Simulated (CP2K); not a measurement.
# C4H7N (SMILES CC1C=C1N) at MNDOD

What is the vertical ionisation energy of C4H7N at MNDOD? 

The results are computed with CP2K 2026.2.

3 further runs of the same task are left out: 1 that didn't finish, 2 set aside as unsound or not needed.

## Step 1: Starting point

C4H7N has 12 atoms, charge 0, and is taken as a singlet. SMILES: `CC1C=C1N`. Geometry: relaxed at GFN2-xTB. This is one conformer, not always the lowest.

Bond lengths: C1–C2 1.518 Å, C2–C3 1.507 Å, C2–C4 1.492 Å, C3–C4 1.307 Å, C4–N5 1.356 Å, C1–H6 1.089 Å, C1–H7 1.090 Å, C1–H8 1.089 Å, C2–H9 1.091 Å, C3–H10 1.060 Å, N5–H11 1.010 Å, N5–H12 1.009 Å. Some angles: C1–C2–C3 121.1°, C1–C2–C4 120.8°, C3–C2–C4 51.7°, C2–C3–C4 63.6°, C2–C4–C3 64.7°, C2–C4–N5 143.0°, C3–C4–N5 152.0°, C1–C2–H9 112.6°, C3–C2–H9 119.1°, C4–C2–H9 118.8°.

## Step 2: Energy and gradient at MNDOD

The input, gas.inp:

```
&GLOBAL
    PROJECT_NAME gas
    RUN_TYPE ENERGY_FORCE
    PRINT_LEVEL MEDIUM
&END

&FORCE_EVAL
    METHOD Quickstep
    &DFT
        # Quickstep
        &QS
            METHOD MNDOD
            EPS_DEFAULT 1.0E-10
            &SE
                &COULOMB
                    CUTOFF [angstrom] 50
                    RC_RANGE [angstrom] 0
                &END
                &EXCHANGE
                    CUTOFF [angstrom] 50
                    RC_RANGE [angstrom] 0
                &END
            &END
        &END
        # isolated system
        &POISSON
            PERIODIC NONE
            POISSON_SOLVER ANALYTIC
        &END
        &SCF
            SCF_GUESS ATOMIC
            EPS_SCF 1.0E-06
            MAX_SCF 80
            ADDED_MOS 2
            &DIAGONALIZATION
                ALGORITHM STANDARD
            &END
            &MIXING
                METHOD DIRECT_P_MIXING
                ALPHA 0.4
            &END
        &END
        # extra output
        &PRINT
            &MOMENTS
                PERIODIC F
                REFERENCE COM
                MAX_MOMENT 1
            &END
            &MO ON
                ENERGIES T
                OCCUPATION_NUMBERS T
                NDIGITS 6
                &EACH
                    QS_SCF 0
                &END
                ADD_LAST NUMERIC
            &END
            &HIRSHFELD OFF
            &END
        &END
    &END
    &SUBSYS
        # box in angstrom
        &CELL
            ABC 12.4 11.6 11.9
            PERIODIC NONE
        &END
        &COORD
            C      5.026650     6.205575     7.109950
            C      5.997710     6.621855     6.020570
            C      7.446440     6.210655     6.070230
            C      6.698480     5.598495     5.190980
            N      6.527100     4.745355     4.150770
            H      5.008020     6.946435     7.907830
            H      4.015730     6.112525     6.713050
            H      5.321760     5.248945     7.537410
            H      5.731990     7.576835     5.564910
            H      8.384270     6.376275     6.534940
            H      7.225930     4.023165     4.051830
            H      5.581070     4.432665     3.992170
        &END
    &END
    # extra output
    &PRINT
        &FORCES ON
        &END
    &END
&END
```

On the command line:

```sh
$ OMP_NUM_THREADS=1 cp2k.psmp -i gas.inp -o gas.out
```

The program printed:

```text
CP2K| version string:                                       CP2K version 2026.2
[...]
 GLOBAL| Method name                                                        CP2K
[...]
 GLOBAL| Run type                                                   ENERGY_FORCE
[...]
                             - Atoms:                                         12
[...]
                             - Spherical basis functions:                     27
[...]
 Number of electrons:                                                         28
[...]
     1 P_Mix/Diag. 0.40E+00    0.0     0.78256953       -20.8012550519 -2.08E+01
[...]
    17 DIIS/Diag.  0.80E-07    0.0     0.00000023       -29.9731762608 -1.56E-12
  *** SCF run converged in    17 steps ***
  Core-core repulsion energy [eV]:                           2080.44242914011011
  Core Hamiltonian energy [eV]:                             -1263.78323942419615
  Two-electron integral energy [eV]:                        -3264.54158869891262
  Electronic energy [eV]:                                   -2896.05403377365201
  Total energy [eV]:                                         -815.61160463354236
  Atomic reference energy [eV]:                               818.27015979667442
  Heat of formation [kcal/mol]:                                61.30774336054931
[...]
 SE_DIPOLE| Moment [Debye]          0.28605045       1.58921657       0.05492260
 SE_DIPOLE| Derivative [a.u.]       0.00000000       0.00000000       0.00000000
 ENERGY| Total FORCE_EVAL ( QS ) energy [hartree]            -29.973176260825596
 FORCES| Atomic forces [hartree/bohr]
 FORCES|   Atom     x               y               z               |f|
 FORCES|      1  9.16763491E-03  7.21587272E-03 -1.16801961E-02   1.65088258E-02
 FORCES|      2 -1.77176599E-02  7.86936294E-03  1.77840590E-02   2.63080805E-02
 FORCES|      3  3.49721906E-02  1.58141986E-02  2.27848212E-02   4.46350879E-02
 FORCES|      4 -1.25946065E-02 -2.82983890E-02 -2.72748226E-02   4.12715262E-02
 FORCES|      5  1.42564821E-03 -5.45400006E-03 -2.42685152E-02   2.49146427E-02
 FORCES|      6 -2.60921343E-04  1.09606989E-02  1.19544253E-02   1.62207670E-02
 FORCES|      7 -1.43572317E-02 -1.68365139E-03 -5.64987364E-03   1.55204979E-02
 FORCES|      8  1.31721451E-03 -1.48515112E-02  8.98269732E-03   1.74066450E-02
 FORCES|      9 -2.07294526E-03  7.71998050E-03 -3.22174308E-03   8.61828460E-03
 FORCES|     10  8.07660033E-04  1.43204967E-03  1.43029296E-03   2.17917850E-03
 FORCES|     11 -9.33098634E-03  1.94626497E-03  4.33340690E-03   1.04706098E-02
 FORCES|     12  8.64400283E-03 -2.67087672E-03  4.82544796E-03   1.02536489E-02
 FORCES| Sum    -5.27355937E-16 -5.41233725E-16 -4.99600361E-16
[...]
```

Wall time 0.48 s (1 thread of Arm Neoverse N1, shared host); peak memory 0.14 GiB.

## Step 3: The doublet cation

The input, run.inp:

```
&GLOBAL
   PROJECT run
   RUN_TYPE ENERGY_FORCE
   PRINT_LEVEL MEDIUM
&END GLOBAL

&FORCE_EVAL
   METHOD Quickstep
   &DFT
      CHARGE 1
      MULTIPLICITY 2
      UNRESTRICTED_KOHN_SHAM T
      &QS
         METHOD MNDOD
         EPS_DEFAULT 1.0E-10
         &SE
            &COULOMB
               CUTOFF [angstrom] 50
               RC_RANGE [angstrom] 0
            &END COULOMB
            &EXCHANGE
               CUTOFF [angstrom] 50
               RC_RANGE [angstrom] 0
            &END EXCHANGE
         &END SE
      &END QS
      &POISSON
         PERIODIC NONE
         POISSON_SOLVER ANALYTIC
      &END POISSON
      &SCF
         SCF_GUESS ATOMIC
         EPS_SCF 1.0E-06
         MAX_SCF 80
         ADDED_MOS 4
         &DIAGONALIZATION
            ALGORITHM STANDARD
         &END DIAGONALIZATION
         &MIXING
            METHOD DIRECT_P_MIXING
            ALPHA 0.4
         &END MIXING
      &END SCF
      &PRINT
         &MOMENTS
            PERIODIC F
            REFERENCE COM
            MAX_MOMENT 1
         &END MOMENTS
         &MO ON
            ENERGIES T
            OCCUPATION_NUMBERS T
            NDIGITS 6
            &EACH
               QS_SCF 0
            &END EACH
            ADD_LAST NUMERIC
         &END MO
         &HIRSHFELD OFF
         &END HIRSHFELD
      &END PRINT
   &END DFT
   &SUBSYS
      &CELL
         ABC [angstrom] 12.4 11.6 11.9
         PERIODIC NONE
      &END CELL
      &COORD
         C      5.026650     6.205575     7.109950
         C      5.997710     6.621855     6.020570
         C      7.446440     6.210655     6.070230
         C      6.698480     5.598495     5.190980
         N      6.527100     4.745355     4.150770
         H      5.008020     6.946435     7.907830
         H      4.015730     6.112525     6.713050
         H      5.321760     5.248945     7.537410
         H      5.731990     7.576835     5.564910
         H      8.384270     6.376275     6.534940
         H      7.225930     4.023165     4.051830
         H      5.581070     4.432665     3.992170
      &END COORD
   &END SUBSYS
   &PRINT
      &FORCES ON
      &END FORCES
   &END PRINT
&END FORCE_EVAL
```

On the command line:

```sh
$ OMP_NUM_THREADS=1 cp2k.psmp -i run.inp > run.out 2>&1
```

The program printed:

```text
CP2K| version string:                                       CP2K version 2026.2
[...]
 GLOBAL| Method name                                                        CP2K
[...]
 GLOBAL| Run type                                                   ENERGY_FORCE
[...]
                             - Atoms:                                         12
[...]
                             - Spherical basis functions:                     27
[...]
 Number of electrons:                                                         14
[...]
     1 P_Mix/Diag. 0.40E+00    0.0     0.38493438       -20.3910866948 -2.04E+01
[...]
    20 DIIS/Diag.  0.36E-06    0.0     0.00000087       -29.6703644864 -1.19E-11
  *** SCF run converged in    20 steps ***
  Core-core repulsion energy [eV]:                           2080.44242914011011
  Core Hamiltonian energy [eV]:                             -1232.04873491943408
  Two-electron integral energy [eV]:                        -3311.53074284607510
  Electronic energy [eV]:                                   -2887.81410634247186
  Total energy [eV]:                                         -807.37167720236164
  Atomic reference energy [eV]:                               818.27015979667442
  Heat of formation [kcal/mol]:                               251.32499907370010
[...]
 SE_DIPOLE| Moment [Debye]         -1.46606399       2.18729243       1.95772522
 SE_DIPOLE| Derivative [a.u.]       0.00000000       0.00000000       0.00000000
 ENERGY| Total FORCE_EVAL ( QS ) energy [hartree]            -29.670364486367589
 FORCES| Atomic forces [hartree/bohr]
 FORCES|   Atom     x               y               z               |f|
 FORCES|      1  3.43118554E-03  3.34800269E-03 -5.57323384E-03   7.35140066E-03
 FORCES|      2 -1.52534252E-02  8.04506608E-03  1.76351791E-02   2.46655551E-02
 FORCES|      3  7.49557199E-02  5.75961824E-02  7.58500185E-02   1.21197795E-01
 FORCES|      4 -6.86987953E-02 -9.32271563E-02 -1.33455214E-01   1.76694995E-01
 FORCES|      5  6.48650310E-03  1.17793693E-02  5.35387575E-02   5.52016921E-02
 FORCES|      6  9.20145039E-04  1.18144647E-02  1.09519382E-02   1.61360836E-02
 FORCES|      7 -1.33931310E-02 -1.09874593E-03 -6.88740617E-03   1.51003167E-02
 FORCES|      8  2.14294023E-03 -1.48393852E-02  8.41497782E-03   1.71933533E-02
 FORCES|      9 -8.84878448E-04  9.78628486E-03 -4.42232065E-03   1.07754954E-02
 FORCES|     10  9.08057384E-03  1.42989370E-03  4.39735567E-03   1.01901008E-02
 FORCES|     11  1.92197703E-03  2.03926152E-03 -1.01341496E-02   1.05144458E-02
 FORCES|     12 -7.08814773E-04  3.32676217E-03 -1.03159023E-02   1.08622100E-02
 FORCES| Sum     1.24900090E-15 -1.04083409E-15 -2.56739074E-16
[...]
```

It took 0.53 s on 1 thread of Arm Neoverse N1, shared host; peak memory 0.14 GiB.

## Step 4: Summary of results

At MNDOD:

| quantity | value |
| --- | --- |
| singlet C4H7N: total energy | -29.97318 Eh |
| singlet C4H7N: dipole moment | 1.62 D |
| singlet C4H7N: HOMO energy | -8.74 eV |
| singlet C4H7N: LUMO energy | 1.30 eV |
| singlet C4H7N: HOMO–LUMO gap | 10.05 eV |
| singlet C4H7N: heat of formation at this unrelaxed shape | 61.3 kcal/mol |
| singlet C4H7N: largest force on an atom | 2.295 eV/Å |
| doublet cation: total energy | -29.67036 Eh |
| doublet cation: HOMO energy (highest over α and β) | -16.05 eV |
| doublet cation: LUMO energy (lowest over α and β) | -7.77 eV |
| doublet cation: heat of formation at this unrelaxed shape | 251.3 kcal/mol |
| doublet cation: largest force on an atom | 9.086 eV/Å |
| vertical ionisation energy (to the doublet cation) | 8.240 eV |

Removing an electron at fixed nuclei costs 8.24 eV (190 kcal/mol). The largest force (singlet C4H7N) is 2.30 eV/Å: the shape isn't a stationary point for this species at this level.
